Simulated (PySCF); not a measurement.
# AlH₆NSi: core binding energies at several levels of theory

Aim: compute the core binding energies of AlH₆NSi (`[AlH2][NH][SiH3]`) at several levels, and see how far they spread and what each costs.

The runs use PySCF 2.14.0, with density-fitted response routines of our own; the level of theory stands in each step. All values are computed, except where a source is named. Atoms are numbered from 0 throughout.

### Step 1. Starting geometry

9 atoms, charge 0, multiplicity 1; geometry from: GFN2-xTB. The atoms were then displaced at random by about 0.01 Å, so the start is not that level's minimum.

Bonds of the start (Å): Al0–N1 1.82, N1–Si2 1.77, Al0–H3 1.57, Al0–H4 1.52, N1–H5 1.01, Si2–H6 1.45, Si2–H7 1.46, Si2–H8 1.45.

### Step 2. Optimising the geometry at PBE0-D3(BJ)/def2-SVP

What the job is given:

```
{"job": {"xc": "PBE0", "basis": "def2-SVP", "d3": "d3bj", "grid": 1, "shake": 0.01, "kind": "geom"}, "charge": 0, "multiplicity": 1}
Al     1.817710    -0.221290     0.104960
N      0.047180    -0.188520     0.523700
Si    -1.442760     0.233360    -0.326810
H      2.725780     1.038950     0.340430
H      2.464530    -1.441610    -0.538450
H     -0.178190    -0.481450     1.467100
H     -2.293060    -0.939690    -0.364950
H     -2.084530     1.325770     0.396660
H     -0.998850     0.657340    -1.636360
```

Command:

```
$ OMP_NUM_THREADS=1 python probes_run.py task.json out
```

The driver reads the jobs from task.json and runs them one after another.

Standard output:

```text
step   0  E = -589.77832051  max force = 0.035941
step   1  E = -589.78500590  max force = 0.005291
step   2  E = -589.78522666  max force = 0.002405
step   3  E = -589.78529564  max force = 0.001423
step   4  E = -589.78536173  max force = 0.001132
step   5  E = -589.78601596  max force = 0.013897
step   6  E = -589.78301173  max force = 0.032727
step   7  E = -589.78606800  max force = 0.023032
step   8  E = -589.78883869  max force = 0.020424
step   9  E = -589.79126019  max force = 0.011226
step  10  E = -589.79460810  max force = 0.004903
step  11  E = -589.79688835  max force = 0.016753
step  12  E = -589.79814549  max force = 0.009794
step  13  E = -589.79888386  max force = 0.004773
step  14  E = -589.79912329  max force = 0.001876
step  15  E = -589.79918405  max force = 0.001331
step  16  E = -589.79921550  max force = 0.000608
step  17  E = -589.79922229  max force = 0.000427
optimisation converged
```

It took 31 s on 1 thread of Arm Neoverse V1, shared host; peak memory 0.34 GiB.

Relaxation path: (the energy doesn't fall at every step)

| step | energy from step 0 (eV) | largest force component (eV/Å) |
| --- | --- | --- |
| 0 | 0.0000 | 1.8482 |
| 1 | -0.1819 | 0.2721 |
| 2 | -0.1879 | 0.1237 |
| 3 | -0.1898 | 0.0732 |
| 4 | -0.1916 | 0.0582 |
| 5 | -0.2094 | 0.7146 |
| 6 | -0.1277 | 1.6829 |
| 7 | -0.2108 | 1.1844 |
| 8 | -0.2862 | 1.0502 |
| 9 | -0.3521 | 0.5773 |
| 10 | -0.4432 | 0.2521 |
| 11 | -0.5053 | 0.8615 |
| 12 | -0.5395 | 0.5036 |
| 13 | -0.5596 | 0.2454 |
| 14 | -0.5661 | 0.0965 |
| 15 | -0.5677 | 0.0684 |
| 16 | -0.5686 | 0.0313 |
| 17 | -0.5688 | 0.0220 |

Close pairs (by a distance rule), those that changed most:

| bond | before (Å) | after (Å) | change (Å) |
| --- | --- | --- | --- |
| Al0–H4 | 1.524 | 1.584 | +0.060 |
| Si2–H6 | 1.449 | 1.498 | +0.049 |
| Si2–H8 | 1.446 | 1.493 | +0.047 |
| Si2–H7 | 1.459 | 1.498 | +0.039 |
| Al0–N1 | 1.820 | 1.790 | -0.029 |
| N1–Si2 | 1.767 | 1.743 | -0.024 |
| Al0–H3 | 1.571 | 1.587 | +0.016 |
| N1–H5 | 1.013 | 1.019 | +0.006 |

The next job starts from the end point, and lists it.

| at the end point | value |
| --- | --- |
| point group (found at 0.08 Å tolerance) | Cs |
| rotational constants (GHz, main isotopes) | 27.676, 3.001, 2.795 |
| dipole moment (D) | 0.95 |

### Step 3. X-ray photoelectron lines: SCAN, X2C

What the job is given:

```
{"job": {"kind": "xps"}, "charge": 0, "multiplicity": 1}
Al     1.806816    -0.038438    -0.006795
N      0.130983     0.024364     0.620385
Si    -1.387016     0.011741    -0.235804
H      2.982365     0.010516     1.057668
H      2.008787    -0.138394    -1.574841
H      0.036247     0.095329     1.632850
H     -2.249477    -1.150578     0.152262
H     -2.189074     1.252479     0.014198
H     -1.081247    -0.084355    -1.693922
```

With the program's defaults for keys left out, this is: delta-SCF UKS SCAN, pcX-2 on the ionised atom, pcseg-1 elsewhere, spin-free X2C.

Standard output:

```text
ground state, core basis on atom 0 (Al), 122 functions
  cycle   1  E = -591.23914006  |g| = 5.50e-01
  cycle   2  E = -590.99989861  |g| = 1.09e+00
  cycle   3  E = -591.30329709  |g| = 1.09e-01
  cycle   4  E = -591.30738414  |g| = 1.97e-02
  cycle   5  E = -591.30750935  |g| = 4.56e-03
  cycle   6  E = -591.30751766  |g| = 1.27e-03
  cycle   7  E = -591.30751772  |g| = 3.95e-04
  E(ground) = -591.33611056 Eh
hole in Al 1s of atom 0
  cycle   1  E = -532.72487554  |g| = 3.97e+00
  cycle   2  E = -532.17795081  |g| = 2.16e+00
  cycle   3  E = -533.21543502  |g| = 7.83e-01
  cycle   4  E = -533.69169000  |g| = 2.35e-01
  cycle   5  E = -533.69603545  |g| = 2.22e-01
  cycle   6  E = -533.72012182  |g| = 5.70e-02
  cycle   7  E = -533.72171104  |g| = 6.33e-03
  cycle   8  E = -533.72173803  |g| = 2.35e-03
  cycle   9  E = -533.72174257  |g| = 7.74e-04
  cycle  10  E = -533.72174251  |g| = 3.84e-04
  E(ion) = -533.75352022 Eh   <S^2> = 0.7531   hole on atom = 1.000   binding energy = 1566.902 eV
hole in Al 2p of atom 0
  cycle   1  E = -588.05979649  |g| = 1.06e+00
  cycle   2  E = -587.44712932  |g| = 1.16e+00
  cycle   3  E = -588.21486256  |g| = 3.64e-01
  cycle   4  E = -588.31215621  |g| = 1.99e-01
  cycle   5  E = -588.32682848  |g| = 9.97e-02
  cycle   6  E = -588.33182562  |g| = 2.18e-02
  cycle   7  E = -588.33212761  |g| = 3.41e-03
  cycle   8  E = -588.33214115  |g| = 1.50e-03
  cycle   9  E = -588.33214790  |g| = 1.02e-03
  cycle  10  E = -588.33215235  |g| = 4.56e-04
  E(ion) = -588.36784331 Eh   <S^2> = 0.7611   hole on atom = 1.003   binding energy = 80.771 eV
  2p3/2 = 80.321 eV   2p1/2 = 80.878 eV
ground state, core basis on atom 1 (N), 111 functions
  cycle   1  E = -591.25171169  |g| = 7.32e-02
  cycle   2  E = -591.25171703  |g| = 1.60e-02
  cycle   3  E = -591.25160464  |g| = 2.76e-02
  cycle   4  E = -591.25177116  |g| = 2.58e-03
  cycle   5  E = -591.25177408  |g| = 2.61e-04
  E(ground) = -591.31507965 Eh
hole in N 1s of atom 1
  cycle   1  E = -575.68454364  |g| = 1.87e+00
  cycle   2  E = -575.05180643  |g| = 2.07e+00
  cycle   3  E = -576.36541851  |g| = 3.54e-01
  cycle   4  E = -576.40603721  |g| = 5.96e-02
  cycle   5  E = -576.40748672  |g| = 1.32e-02
  cycle   6  E = -576.40757930  |g| = 3.23e-03
  cycle   7  E = -576.40758543  |g| = 1.11e-03
  cycle   8  E = -576.40758592  |g| = 2.74e-04
  E(ion) = -576.46918045 Eh   <S^2> = 0.7658   hole on atom = 1.000   binding energy = 403.977 eV
ground state, core basis on atom 2 (Si), 122 functions
  cycle   1  E = -591.33289084  |g| = 2.88e-01
  cycle   2  E = -591.33297450  |g| = 4.34e-02
  cycle   3  E = -591.33295648  |g| = 3.45e-02
  cycle   4  E = -591.33310963  |g| = 1.22e-02
  cycle   5  E = -591.33314426  |g| = 1.55e-03
  cycle   6  E = -591.33314577  |g| = 7.02e-05
  E(ground) = -591.35700597 Eh
hole in Si 1s of atom 2
  cycle   1  E = -522.40269879  |g| = 4.35e+00
  cycle   2  E = -521.90660783  |g| = 2.31e+00
  cycle   3  E = -522.75084993  |g| = 9.78e-01
  cycle   4  E = -523.39531738  |g| = 3.55e-01
  cycle   5  E = -523.41059686  |g| = 3.01e-01
  cycle   6  E = -523.45470884  |g| = 4.88e-02
  cycle   7  E = -523.45599532  |g| = 8.83e-03
  cycle   8  E = -523.45605015  |g| = 1.94e-03
  cycle   9  E = -523.45605107  |g| = 6.07e-04
  cycle  10  E = -523.45605269  |g| = 1.59e-04
  E(ion) = -523.48749260 Eh   <S^2> = 0.7522   hole on atom = 1.000   binding energy = 1846.824 eV
hole in Si 2p of atom 2
  cycle   1  E = -587.06293643  |g| = 1.23e+00
  cycle   2  E = -586.92725627  |g| = 1.08e+00
  cycle   3  E = -587.34825122  |g| = 2.35e-01
  cycle   4  E = -587.37639658  |g| = 1.21e-01
  cycle   5  E = -587.38157070  |g| = 6.05e-02
  cycle   6  E = -587.38344399  |g| = 5.08e-03
  cycle   7  E = -587.38345552  |g| = 1.81e-03
  cycle   8  E = -587.38345813  |g| = 2.42e-04
  E(ion) = -587.41855833 Eh   <S^2> = 0.7517   hole on atom = 1.003   binding energy = 107.171 eV
  2p3/2 = 106.950 eV   2p1/2 = 107.574 eV
```

Wall time 13 s (1 thread of Arm Neoverse V1, shared host); peak memory 0.38 GiB.

Binding energies by hole, beside the orbital energy of the ground state; the difference holds orbital relaxation and, for a density functional, its self-interaction error:

| hole | stands for | environment | ΔSCF (eV; 2p as the shell's mean) | −ε (eV) | ⟨S²⟩ |
| --- | --- | --- | --- | --- | --- |
| Al1s on Al0 | Al0 | aluminium bonded to N, 2 H | 1566.90 | 1518.0 | 0.753 |
| Al2p on Al0 | Al0 | aluminium bonded to N, 2 H | 80.51 | 70.6 | 0.761 |
| N1s on N1 | N1 | nitrogen bonded to Al, Si, H | 403.98 | 385.5 | 0.766 |
| Si1s on Si2 | Si2 | silicon bonded to N, 3 H | 1846.82 | 1793.5 | 0.752 |
| Si2p on Si2 | Si2 | silicon bonded to N, 3 H | 107.16 | 96.3 | 0.752 |

With the spin-orbit splitting: Al0 2p3/2 80.32, 2p1/2 80.88 eV; Si2 2p3/2 106.95, 2p1/2 107.57 eV. The table gives each 2p level as the mean over the whole 2p shell (two parts 2p3/2, one part 2p1/2), which differs a little from the single hole in the log.

### Step 4. X-ray photoelectron lines: B3LYP, X2C

Settings changed since step 3:

```diff
@@ -1,2 +1,2 @@
-{"job": {"kind": "xps"}, "charge": 0, "multiplicity": 1}
+{"job": {"kind": "xps", "xc": "B3LYP"}, "charge": 0, "multiplicity": 1}
 Al     1.806816    -0.038438    -0.006795
```

With the program's defaults for keys left out, this is: delta-SCF UKS B3LYP, pcX-2 on the ionised atom, pcseg-1 elsewhere, spin-free X2C.

Standard output:

```text
ground state, core basis on atom 0 (Al), 122 functions
  cycle   1  E = -591.32452011  |g| = 4.99e-01
  cycle   2  E = -591.19047301  |g| = 8.91e-01
  cycle   3  E = -591.37858438  |g| = 7.07e-02
  cycle   4  E = -591.38012097  |g| = 1.18e-02
  cycle   5  E = -591.38015816  |g| = 2.21e-03
  cycle   6  E = -591.38015979  |g| = 4.97e-04
  E(ground) = -591.38031265 Eh
hole in Al 1s of atom 0
  cycle   1  E = -532.82608318  |g| = 4.02e+00
  cycle   2  E = -532.61669933  |g| = 2.08e+00
  cycle   3  E = -533.50631365  |g| = 6.88e-01
  cycle   4  E = -533.75320397  |g| = 4.09e-01
  cycle   5  E = -533.82162540  |g| = 1.80e-01
  cycle   6  E = -533.83735940  |g| = 1.70e-02
  cycle   7  E = -533.83751680  |g| = 2.82e-03
  cycle   8  E = -533.83752320  |g| = 7.09e-04
  cycle   9  E = -533.83752403  |g| = 2.75e-04
  E(ion) = -533.83762909 Eh   <S^2> = 0.7524   hole on atom = 1.000   binding energy = 1565.816 eV
hole in Al 2p of atom 0
  cycle   1  E = -588.14143898  |g| = 1.07e+00
  cycle   2  E = -587.96768376  |g| = 9.78e-01
  cycle   3  E = -588.33724530  |g| = 3.45e-01
  cycle   4  E = -588.39974179  |g| = 1.56e-01
  cycle   5  E = -588.41052973  |g| = 3.50e-02
  cycle   6  E = -588.41131494  |g| = 6.01e-03
  cycle   7  E = -588.41134193  |g| = 1.26e-03
  cycle   8  E = -588.41134605  |g| = 6.06e-04
  cycle   9  E = -588.41134784  |g| = 3.24e-04
  E(ion) = -588.41145563 Eh   <S^2> = 0.7569   hole on atom = 1.003   binding energy = 80.787 eV
  2p3/2 = 80.500 eV   2p1/2 = 80.954 eV
ground state, core basis on atom 1 (N), 111 functions
  cycle   1  E = -591.34957983  |g| = 5.42e-02
  cycle   2  E = -591.34949662  |g| = 2.85e-02
  cycle   3  E = -591.34947002  |g| = 3.09e-02
  cycle   4  E = -591.34967009  |g| = 1.38e-03
  cycle   5  E = -591.34967261  |g| = 1.59e-04
  E(ground) = -591.34964456 Eh
hole in N 1s of atom 1
  cycle   1  E = -575.79400926  |g| = 1.88e+00
  cycle   2  E = -575.26765237  |g| = 2.03e+00
  cycle   3  E = -576.48219761  |g| = 2.82e-01
  cycle   4  E = -576.50800589  |g| = 4.28e-02
  cycle   5  E = -576.50870855  |g| = 5.17e-03
  cycle   6  E = -576.50872320  |g| = 1.41e-03
  cycle   7  E = -576.50872472  |g| = 4.94e-04
  E(ion) = -576.50888494 Eh   <S^2> = 0.7590   hole on atom = 1.000   binding energy = 403.838 eV
ground state, core basis on atom 2 (Si), 122 functions
  cycle   1  E = -591.40532659  |g| = 1.68e-01
  cycle   2  E = -591.40524649  |g| = 5.51e-02
  cycle   3  E = -591.40507068  |g| = 5.42e-02
  cycle   4  E = -591.40565582  |g| = 1.33e-02
  cycle   5  E = -591.40569359  |g| = 7.94e-04
  cycle   6  E = -591.40569205  |g| = 4.83e-05
  E(ground) = -591.40586235 Eh
hole in Si 1s of atom 2
  cycle   1  E = -522.51393895  |g| = 4.39e+00
  cycle   2  E = -522.88636009  |g| = 1.98e+00
  cycle   3  E = -523.43205487  |g| = 5.54e-01
  cycle   4  E = -523.55155031  |g| = 2.63e-01
  cycle   5  E = -523.57957794  |g| = 1.04e-01
  cycle   6  E = -523.58480645  |g| = 7.01e-03
  cycle   7  E = -523.58482846  |g| = 1.45e-03
  cycle   8  E = -523.58482917  |g| = 1.84e-04
  E(ion) = -523.58498848 Eh   <S^2> = 0.7517   hole on atom = 1.000   binding energy = 1845.500 eV
hole in Si 2p of atom 2
  cycle   1  E = -587.14413095  |g| = 1.22e+00
  cycle   2  E = -587.18316295  |g| = 9.48e-01
  cycle   3  E = -587.45198171  |g| = 1.70e-01
  cycle   4  E = -587.46217486  |g| = 1.05e-01
  cycle   5  E = -587.46674035  |g| = 2.93e-02
  cycle   6  E = -587.46718062  |g| = 1.70e-03
  cycle   7  E = -587.46718256  |g| = 4.51e-04
  E(ion) = -587.46736341 Eh   <S^2> = 0.7520   hole on atom = 1.002   binding energy = 107.172 eV
  2p3/2 = 106.953 eV   2p1/2 = 107.572 eV
```

It took 14 s on 1 thread of Arm Neoverse V1, shared host; peak memory 0.43 GiB.

Binding energies by hole, beside the orbital energy of the ground state; the difference holds orbital relaxation and, for a density functional, its self-interaction error:

| hole | stands for | environment | ΔSCF (eV; 2p as the shell's mean) | −ε (eV) | ⟨S²⟩ |
| --- | --- | --- | --- | --- | --- |
| Al1s on Al0 | Al0 | aluminium bonded to N, 2 H | 1565.82 | 1527.2 | 0.752 |
| Al2p on Al0 | Al0 | aluminium bonded to N, 2 H | 80.65 | 72.8 | 0.757 |
| N1s on N1 | N1 | nitrogen bonded to Al, Si, H | 403.84 | 389.2 | 0.759 |
| Si1s on Si2 | Si2 | silicon bonded to N, 3 H | 1845.50 | 1803.0 | 0.752 |
| Si2p on Si2 | Si2 | silicon bonded to N, 3 H | 107.16 | 98.9 | 0.752 |

With the spin-orbit splitting: Al0 2p3/2 80.50, 2p1/2 80.95 eV; Si2 2p3/2 106.95, 2p1/2 107.57 eV. The table gives each 2p level as the mean over the whole 2p shell (two parts 2p3/2, one part 2p1/2), which differs a little from the single hole in the log.

### Step 5. Core-electron binding energies: PBE0, X2C

Settings changed since step 4:

```diff
@@ -1,2 +1,2 @@
-{"job": {"kind": "xps", "xc": "B3LYP"}, "charge": 0, "multiplicity": 1}
+{"job": {"kind": "xps", "xc": "PBE0"}, "charge": 0, "multiplicity": 1}
 Al     1.806816    -0.038438    -0.006795
```

With the program's defaults for keys left out, this is: delta-SCF UKS PBE0, pcX-2 on the ionised atom, pcseg-1 elsewhere, spin-free X2C.

Standard output:

```text
ground state, core basis on atom 0 (Al), 122 functions
  cycle   1  E = -590.97184026  |g| = 4.36e-01
  cycle   2  E = -590.90085615  |g| = 6.95e-01
  cycle   3  E = -591.01327857  |g| = 5.28e-02
  cycle   4  E = -591.01408220  |g| = 9.09e-03
  cycle   5  E = -591.01410113  |g| = 1.33e-03
  cycle   6  E = -591.01410370  |g| = 3.54e-04
  E(ground) = -591.01425193 Eh
hole in Al 1s of atom 0
  cycle   1  E = -532.48915710  |g| = 4.01e+00
  cycle   2  E = -532.57328523  |g| = 1.92e+00
  cycle   3  E = -533.25215623  |g| = 6.25e-01
  cycle   4  E = -533.42792287  |g| = 3.86e-01
  cycle   5  E = -533.49481044  |g| = 1.18e-01
  cycle   6  E = -533.50174356  |g| = 1.23e-02
  cycle   7  E = -533.50182774  |g| = 1.93e-03
  cycle   8  E = -533.50183202  |g| = 6.60e-04
  cycle   9  E = -533.50183432  |g| = 3.00e-04
  E(ion) = -533.50196140 Eh   <S^2> = 0.7525   hole on atom = 1.000   binding energy = 1564.989 eV
hole in Al 2p of atom 0
  cycle   1  E = -587.78635981  |g| = 1.07e+00
  cycle   2  E = -587.75509594  |g| = 8.51e-01
  cycle   3  E = -588.00244395  |g| = 3.04e-01
  cycle   4  E = -588.04945031  |g| = 1.18e-01
  cycle   5  E = -588.05564299  |g| = 2.58e-02
  cycle   6  E = -588.05608757  |g| = 3.99e-03
  cycle   7  E = -588.05610558  |g| = 1.25e-03
  cycle   8  E = -588.05611046  |g| = 7.04e-04
  cycle   9  E = -588.05611386  |g| = 3.62e-04
  E(ion) = -588.05623989 Eh   <S^2> = 0.7602   hole on atom = 1.003   binding energy = 80.492 eV
  2p3/2 = 80.205 eV   2p1/2 = 80.657 eV
ground state, core basis on atom 1 (N), 111 functions
  cycle   1  E = -590.98360217  |g| = 7.33e-02
  cycle   2  E = -590.98355410  |g| = 2.43e-02
  cycle   3  E = -590.98345702  |g| = 3.24e-02
  cycle   4  E = -590.98368378  |g| = 1.01e-03
  cycle   5  E = -590.98368298  |g| = 1.09e-04
  E(ground) = -590.98366623 Eh
hole in N 1s of atom 1
  cycle   1  E = -575.44138633  |g| = 1.88e+00
  cycle   2  E = -575.04948944  |g| = 1.92e+00
  cycle   3  E = -576.13507061  |g| = 2.64e-01
  cycle   4  E = -576.15828710  |g| = 3.88e-02
  cycle   5  E = -576.15886581  |g| = 4.56e-03
  cycle   6  E = -576.15888052  |g| = 1.53e-03
  cycle   7  E = -576.15888158  |g| = 5.20e-04
  cycle   8  E = -576.15888261  |g| = 8.93e-05
  E(ion) = -576.15907808 Eh   <S^2> = 0.7613   hole on atom = 1.000   binding energy = 403.398 eV
ground state, core basis on atom 2 (Si), 122 functions
  cycle   1  E = -591.03856367  |g| = 2.11e-01
  cycle   2  E = -591.03840056  |g| = 5.21e-02
  cycle   3  E = -591.03800462  |g| = 6.36e-02
  cycle   4  E = -591.03887421  |g| = 8.30e-03
  cycle   5  E = -591.03888892  |g| = 4.74e-04
  E(ground) = -591.03899209 Eh
hole in Si 1s of atom 2
  cycle   1  E = -522.17910547  |g| = 4.38e+00
  cycle   2  E = -522.67463090  |g| = 1.84e+00
  cycle   3  E = -523.13995877  |g| = 4.78e-01
  cycle   4  E = -523.22655499  |g| = 2.23e-01
  cycle   5  E = -523.24745359  |g| = 7.82e-02
  cycle   6  E = -523.25041215  |g| = 5.31e-03
  cycle   7  E = -523.25042398  |g| = 1.05e-03
  cycle   8  E = -523.25042607  |g| = 1.95e-04
  E(ion) = -523.25055842 Eh   <S^2> = 0.7518   hole on atom = 1.000   binding energy = 1844.617 eV
hole in Si 2p of atom 2
  cycle   1  E = -586.79107099  |g| = 1.22e+00
  cycle   2  E = -586.87845506  |g| = 8.70e-01
  cycle   3  E = -587.10198063  |g| = 1.50e-01
  cycle   4  E = -587.11016463  |g| = 8.80e-02
  cycle   5  E = -587.11338971  |g| = 2.44e-02
  cycle   6  E = -587.11368955  |g| = 1.46e-03
  cycle   7  E = -587.11369100  |g| = 4.84e-04
  E(ion) = -587.11383759 Eh   <S^2> = 0.7525   hole on atom = 1.002   binding energy = 106.809 eV
  2p3/2 = 106.591 eV   2p1/2 = 107.207 eV
```

Wall time 13 s (1 thread of Arm Neoverse V1, shared host); peak memory 0.43 GiB.

The holes in one table. −ε is the ground-state orbital energy:

| hole | stands for | environment | ΔSCF (eV; 2p as the shell's mean) | −ε (eV) | ⟨S²⟩ |
| --- | --- | --- | --- | --- | --- |
| Al1s on Al0 | Al0 | aluminium bonded to N, 2 H | 1564.99 | 1530.6 | 0.753 |
| Al2p on Al0 | Al0 | aluminium bonded to N, 2 H | 80.36 | 73.4 | 0.760 |
| N1s on N1 | N1 | nitrogen bonded to Al, Si, H | 403.40 | 391.0 | 0.761 |
| Si1s on Si2 | Si2 | silicon bonded to N, 3 H | 1844.62 | 1806.7 | 0.752 |
| Si2p on Si2 | Si2 | silicon bonded to N, 3 H | 106.80 | 99.6 | 0.752 |

With the spin-orbit splitting: Al0 2p3/2 80.20, 2p1/2 80.66 eV; Si2 2p3/2 106.59, 2p1/2 107.21 eV. The table gives each 2p level as the mean over the whole 2p shell (two parts 2p3/2, one part 2p1/2), which differs a little from the single hole in the log.

(Continued in part 2 of 3.)
